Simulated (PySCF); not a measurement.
A species of formula C6H8 has this rotational fingerprint, computed with PBE0-D3(BJ)/def2-SVP geometry optimisation, gas phase (PySCF 2.14.0):

- Rotational constants: A = 16545, B = 1358, C = 1328 MHz
- Dipole components: |μa| = 0.73 D, |μb| = 0.13 D, |μc| = 0.00 D
- Inertial defect: -22.06 u·Å²
- κ: -1.00

**Question.** Which structure is it? (One computed conformer of each.)
A. `CC=C=C=CC`
B. `[CH2:1]=[CH:2][CH:3]=[C:4]=[CH:5][CH3:6]` with C1–C2–C3–C4 180° (1,3,4-hexatriene)
C. `C=C1CC=CC1`
D. `C#C[C@H]1[C@H](C1)C`
E. `C=C1CCC1=C`

**Answer.** B. It is C=CC=C=CC, a near-prolate asymmetric top, point group C1. The candidates at the same level (rigid rotor, commonest isotopes):

| SMILES | A (MHz) | B (MHz) | C (MHz) | μa (D) | μb (D) | μc (D) | Δ (u·Å²) | point group | rotor |
| --- | --- | --- | --- | --- | --- | --- | --- | --- | --- |
| CC=C=C=CC | 20667 | 1269 | 1214 | 0.00 | 0.00 | 0.00 | -6.31 | C2h | near-prolate asymmetric top |
| C=C1CC=CC1 | 7250 | 3511 | 2437 | 0.29 | 0.00 | 0.00 | -6.26 | C2v | asymmetric top |
| C=C1CCC1=C | 4956 | 4097 | 2309 | 0.00 | 0.48 | 0.00 | -6.42 | C2v | asymmetric top |
| C#C[C@@H]1C[C@@H]1C | 6078 | 2848 | 2227 | 0.93 | 0.09 | 0.04 | -33.70 | C1 | asymmetric top |
| C=CC=C=CC | 16545 | 1358 | 1328 | 0.73 | 0.13 | 0.00 | -22.06 | C1 | near-prolate asymmetric top |

`C=C1CCC1=C` has B 202 % too high; `CC=C=C=CC` has A 25 % too high; `C#C[C@@H]1C[C@@H]1C` has B 110 % too high; `C=C1CC=CC1` has B 158 % too high. No structure here is proved a minimum.

Cost: 5 timed runs behind this (PBE0-D3(BJ)/def2-SVP geometry optimisation; inputs of 14 atoms) took 12 to 70 s of wall time each (median 25 s), on one thread of Arm Neoverse N1 or Arm Neoverse V1 (where recorded). Some hosts were shared, so the times are rough.
